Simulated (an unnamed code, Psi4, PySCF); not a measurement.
Complex: CH4 (SMILES C) (first 5 atoms) with CH4 (SMILES C); geometry from B3LYP-D3(BJ)/def2-TZVP.
(charge 0, multiplicity 1):
```xyz
10

C      0.042    -0.112     0.065
H     -0.064    -1.093     0.525
H      0.079    -0.219    -1.018
H     -0.807     0.511     0.341
H      0.962     0.354     0.416
C     -0.042     0.112     3.735
H     -0.258     1.076     3.276
H     -0.793    -0.613     3.425
H      0.942    -0.228     3.416
H     -0.059     0.213     4.819
```

Monomers are frozen at their geometry in the pair; levels with a basis set take the counterpoise correction. Rows marked so take none.

Correlated levels freeze the cores. CBS: X⁻³ extrapolation of the correlation energy, Hartree–Fock from the larger set. Rows in 3-21G carry no dispersion term and start afresh at each structure.

The values were computed with the unnamed code; Psi4 for SAPT; PySCF for 3-21G rows. Each number belongs to the level named beside it.

Q: What is the computed interaction energy (MP2/CBS(aug-cc-pVTZ, aug-cc-pVQZ) + ΔCCSD(T)/aug-cc-pVTZ)?

A: -0.5 kcal/mol

Q: Give the interaction energy at the level SAPT0/jun-cc-pV(D+d)Z.

A: -0.1 kcal/mol

Q: Estimate the interaction energy that HF/3-21G (no counterpoise) returns for this input.

A: 0.2 kcal/mol
